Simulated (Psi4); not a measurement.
# LiH (SMILES [LiH]): OMP2/cc-pVTZ (density fitting for correlation)

What is the vertical singlet–triplet gap of LiH at OMP2/cc-pVTZ (density fitting for correlation)? 

The results are computed with Psi4 1.11.

### 1 The molecule

The species is LiH (2 atoms), meant as a singlet with charge 0. SMILES: `[LiH]`. Geometry: the measured bond length.

Bond lengths: Li1–H2 1.596 Å.

### 2 The energy at OMP2/cc-pVTZ (density fitting for correlation)

Contents of input.in:

```
memory 1600 MB

molecule {
  0 1
  Li     0.00000000     0.00000000     0.00000000
  H      0.00000000     0.00000000     3.01543598
  units bohr
  symmetry c1
  no_reorient
  no_com
}

set basis cc-pVTZ
set puream true
set e_convergence 1e-09
set d_convergence 1e-08
set scf_type pk
set num_frozen_docc 0

e = energy('omp2')
```

Command:

```bash
$ psi4 input.in input.out -n 1
```

input.out:

```text
[...]
  Running in c1 symmetry.
[...]
  Nuclear repulsion =    0.994881012197778
[...]
  Multiplicity = 1
[...]
  Nalpha       = 2
  Nbeta        = 2
[...]
    Number of basis functions: 44
[...]
   @RHF iter   1:    -7.97290167971524   -2.67283e-01   2.43597e-03 ADIIS/DIIS
[...]
   @RHF iter   8:    -7.98664923435007   -7.01306e-12   3.36274e-09 DIIS
[...]
    Orbital Energies [Eh]
    ---------------------
    Doubly Occupied:
       1A     -2.446473     2A     -0.301278
    Virtual:
       3A     -0.000295     4A      0.034759     5A      0.034759
       6A      0.073336     7A      0.128837     8A      0.128837
       9A      0.130089    10A      0.187211    11A      0.210282
      12A      0.210282    13A      0.216164    14A      0.216164
      15A      0.300931    16A      0.451258    17A      0.468210
      18A      0.468210    19A      0.517934    20A      0.517934
      21A      0.529278    22A      0.529278    23A      0.537001
      24A      0.537001    25A      0.573443    26A      0.630231
[...]
  @RHF Final Energy:    -7.98664923435007
   => Energetics <=
    Nuclear Repulsion Energy =              0.9948810121977785
    One-Electron Energy =                 -12.4675574790271924
    Two-Electron Energy =                   3.4860272324793411
    Total Energy =                         -7.9866492343500735
[...]
 Multipole Moments:
 ------------------------------------------------------------------------------------
     Multipole            Electronic (a.u.)      Nuclear  (a.u.)        Total (a.u.)
 ------------------------------------------------------------------------------------
 L = 1.  Multiply by 2.5417464519 to convert [e a0] to [Debye]
 Dipole X            :         -0.0000000            0.0000000           -0.0000000
 Dipole Y            :          0.0000000            0.0000000            0.0000000
 Dipole Z            :         -5.3710280            3.0154360           -2.3555920
 Magnitude           :                                                    2.3555920
[...]
	Warning: cc_lambda option is changed to TRUE
	For this residual convergence, default PCG convergence is:     1.00e-07
[...]
	DF-MP2 Total Energy (a.u.)         :    -8.02593296263726
[...]
	DF-MP2 Total Energy (a.u.)         :    -8.02606038786227
[...]
	DF-OMP2 Total Energy (a.u.)        :    -8.02606038786210
[...]
```

Wall time 1.5 s (1 thread of Intel Xeon 6975P-C (Granite Rapids), shared host); peak memory 0.3 GiB.

### 3 The triplet at the same level

Contents of job.inp:

```
memory 1600 mb

molecule {
  0 3
  Li
  H 1 1.5957
  units angstrom
  symmetry c1
  no_reorient
  no_com
}

set reference uhf
set puream true
set e_convergence 1e-09
set d_convergence 1e-08
set scf_type pk
set num_frozen_docc 0
set maxiter 100

energy("omp2/cc-pVTZ")
```

Command:

```bash
$ psi4 -n 1 job.inp job.out
```

job.out:

```text
[...]
  Running in c1 symmetry.
[...]
  Nuclear repulsion =    0.994881012727956
[...]
  Multiplicity = 3
[...]
  Nalpha       = 3
  Nbeta        = 1
[...]
    Number of basis functions: 44
[...]
   @UHF iter   1:    -7.88138422877827   -1.75766e-01   2.38176e-03 DIIS/ADIIS
[...]
   @UHF iter  10:    -7.90257472344367   -4.25526e-12   2.16158e-09 DIIS
[...]
   @S^2 Observed:                2.000012546E+00
[...]
    Orbital Energies [Eh]
    ---------------------
    Alpha Occupied:
       1A     -2.492021     2A     -0.636036     3A     -0.174382
    Alpha Virtual:
       4A      0.018018     5A      0.018018     6A      0.039755
       7A      0.104480     8A      0.104480     9A      0.109955
      10A      0.161345    11A      0.185793    12A      0.185793
      13A      0.199755    14A      0.199755    15A      0.268329
      16A      0.369692    17A      0.440097    18A      0.440097
      19A      0.464009    20A      0.490177    21A      0.490177
      22A      0.515085    23A      0.515085    24A      0.520079
      25A      0.520079    26A      0.633400    27A      0.666646
[...]
  @UHF Final Energy:    -7.90257472344367
   => Energetics <=
    Nuclear Repulsion Energy =              0.9948810127279565
    One-Electron Energy =                 -12.0186941903565252
    Two-Electron Energy =                   3.1212384541848959
    Total Energy =                         -7.9025747234436725
  UHF NO Occupations:
  HONO-2 :    1  A 1.9999937
  HONO-1 :    2  A 1.0000000
  HONO-0 :    3  A 1.0000000
  LUNO+0 :    4  A 0.0000063
  LUNO+1 :    5  A 0.0000000
[...]
 Multipole Moments:
 ------------------------------------------------------------------------------------
     Multipole            Electronic (a.u.)      Nuclear  (a.u.)        Total (a.u.)
 ------------------------------------------------------------------------------------
 L = 1.  Multiply by 2.5417464519 to convert [e a0] to [Debye]
 Dipole X            :          0.0000000            0.0000000            0.0000000
 Dipole Y            :          0.0000000            0.0000000            0.0000000
 Dipole Z            :          0.2783780            1.5004326            1.7788106
 Magnitude           :                                                    1.7788106
[...]
	Warning: cc_lambda option is changed to TRUE
	For this residual convergence, default PCG convergence is:     1.00e-07
[...]
	DF-SCS-MP2 Total Energy (a.u.)     :    -7.91705709967349
	DF-SOS-MP2 Total Energy (a.u.)     :    -7.91794862700261
[...]
	DF-SCS-OMP2 Total Energy (a.u.)    :    -7.91709523327463
	DF-SOS-OMP2 Total Energy (a.u.)    :    -7.91680013440612
	DF-SCS(N)-OMP2 Total Energy (a.u.) :    -7.90409768893767
[...]
	DF-OMP2 Total Energy (a.u.)        :    -7.91530866976262
[...]
```

Wall time 1.9 s (1 thread of Intel Xeon 6975P-C (Granite Rapids), shared host); peak memory 0.28 GiB.

### 4 Outcome

Level: OMP2/cc-pVTZ (density fitting for correlation).

```
                                                           quantity        value
                                              singlet: total energy  -8.02606 Eh
                       singlet: HOMO energy (Hartree–Fock orbitals)     -8.20 eV
                       singlet: LUMO energy (Hartree–Fock orbitals)     -0.01 eV
                     singlet: HOMO–LUMO gap (Hartree–Fock orbitals)      8.19 eV
                                        singlet: correlation energy    -39.4 mEh
                                              triplet: total energy  -7.91531 Eh
triplet: HOMO energy (Hartree–Fock orbitals) (highest over α and β)     -4.75 eV
 triplet: LUMO energy (Hartree–Fock orbitals) (lowest over α and β)     -1.34 eV
                                        triplet: correlation energy    -12.7 mEh
                         triplet: ⟨S²⟩ of the reference determinant        2.000
                   vertical energy of the triplet above the singlet     3.014 eV
```

What this shows: At this shape the triplet lies 3.01 eV (291 kJ/mol) above the singlet.
